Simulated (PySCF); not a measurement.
Molecule: `CC(C)(C)N`, C4H11N.

Numbering as in the mapped SMILES `[CH3:1][C:2]([CH3:3])([CH3:4])[NH2:5]` (H(Xn): hydrogen on atom n).

Geometry PBE0-D3(BJ)/def2-SVP throughout; GIAO in PySCF 2.14, gas phase, one conformer, non-relativistic; equivalent atoms averaged; functional PBE0.

For orientation, cc-pVDZ gives these absolute shieldings σ: C2 149.2, C1/C3/C4 163.0, N5 208.2, H(C1)/H(C3)/H(C4) 30.25, H(N5) 31.34 ppm.

A run gave: C2 138.5, C1/C3/C4 153.0, N5 193.0, H(C1)/H(C3)/H(C4) 30.45, H(N5) 31.39 ppm (absolute shieldings σ).

Question: Which basis set was used in that run?
A. pcSseg-1
B. def2-TZVP
C. aug-cc-pVDZ
D. STO-3G
E. IGLO-III

Answer: B. H(N5) tells them apart best: def2-TZVP gives 31.39, aug-cc-pVDZ gives 31.10, pcSseg-1 gives 31.02, STO-3G gives 33.05, IGLO-III gives 31.11 ppm.

Cost: 6 timed runs behind this (inputs of 16 atoms) needed 2.9 to 32 s of wall time each (median 16 s), on one thread of Arm Neoverse V1 (where recorded). Some hosts were shared, so the times are rough.
